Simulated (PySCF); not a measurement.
HNCO, optimised at PBE/def2-SVP:

```xyz
4

N     -0.7178     0.3103    -0.1561
C      0.4488     0.0440    -0.4144
O      1.5712    -0.0750    -0.7569
H     -1.3432    -0.2225     0.4447
```

Energies from PySCF, thermal terms from the rigid-rotor harmonic-oscillator model, ideal gas at 1 bar. 6-31G* has spherical d functions here. All species are closed-shell singlets. B3LYP is the form with VWN-RPA correlation.

Problem. List the harmonic frequencies (cm⁻¹, unscaled) at this level and at the other levels, each on its own geometry.

Solution. 
- PBE/def2-SVP: 541, 594, 710, 1313, 2344, 3624
- B3LYP/6-31G*: 565, 616, 800, 1338, 2357, 3684
- HF/6-31G*: 594, 705, 864, 1460, 2487, 3915
- PBE0/def2-TZVP: 573, 649, 789, 1357, 2371, 3713
